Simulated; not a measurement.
Tetradymite Sb₂Te₃ was calculated with LDA (plane waves, PAW).

Rigid layers of the crystal as relaxed at this level are moved apart or together:

| run | layer repeat (Å) | energy against free layers (meV/Å²) | gap on the mesh (eV) |
|---|---|---|---|
| 1 | 9.8533 | -20.64 | 0.138 |
| 2 | 10.003 | -19.98 | 0.072 |
| 3 | 10.153 | -18.68 | 0.024 |
| 4 | 10.353 | -16.46 | 0.156 |
| 5 | 10.653 | -12.84 | 0.340 |
| 6 | 11.153 | -7.56 | 0.433 |
| 7 | 12.153 | -1.81 | 0.527 |
| 8 | 14.153 | 0.26 | 0.607 |

The lowest energy of these points lies at a layer repeat of 9.85 Å. This is the shortest repeat tried, so the scan doesn't bracket the minimum, which may lie at a still shorter repeat. The small positive energy at 14.15 Å reflects the choice of zero (free layers) and is no sign of a repulsion between distant layers.

Spin–orbit coupling is not included. The gaps are read on a 10 × 10 × 10 k-mesh and are upper bounds: bands can come closer or cross between its points, so the small gaps at short repeats, and their rise below 10.15 Å, don't show that the crystal is gapped there.

Note: LDA has no dispersion term, which matters for the binding between layers. The layer repeat is set by hand in each run, and the in-plane cell is held fixed.
